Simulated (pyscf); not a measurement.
HO–AlH–PH₂ + hydrogen (H₂) → H₂Al–PH₂ + water (H₂O) (four-centre exchange; singlet surface; Al–O, H–H broken, Al–H, H–O formed). PySCF, gas phase, ωB97X-D3(BJ)/def2-SVP geometries. Energies in kcal/mol from the separated reactants.

```
level                   barrier  reaction energy
----------------------  -------  ---------------
ωB97X-D3(BJ)/def2-TZVP        ?            +29.8
PBE/def2-TZVP                 ?                ?
B3LYP-D3(BJ)/def2-TZVP     24.4            +30.2
PBE0-D3(BJ)/def2-TZVP      20.6            +28.0
M06-2X/def2-TZVP           26.2            +32.9
ωB97M-D3(BJ)/def2-TZVP     24.4            +29.4
```

Task: What belongs in the gaps?

Result: 
- ωB97X-D3(BJ)/def2-TZVP, barrier: 23.9
- PBE/def2-TZVP, barrier: 19.9
- PBE/def2-TZVP, reaction energy: +28.6

On the product side the descent ends in an adduct with a Al–O contact, 22.7 kcal/mol under the separated species and 16.9 kcal/mol under the saddle at ωB97X-D3(BJ)/def2-TZVP. At ωB97X-D3(BJ)/def2-TZVP, PBE, B3LYP-D3(BJ), PBE0-D3(BJ), M06-2X, ωB97M-D3(BJ) the saddle lies under the separated products, which points to a path from their complex (located at ωB97X-D3(BJ) alone), and parting the products costs more than the saddle. What is counted as broken (Al–O) persists as a longer contact in the product adduct; parting that adduct is a step of its own. At the saddle there is also a short Al–H contact that neither side keeps. This is the saddle that the search found; another between the same sides may lie lower.
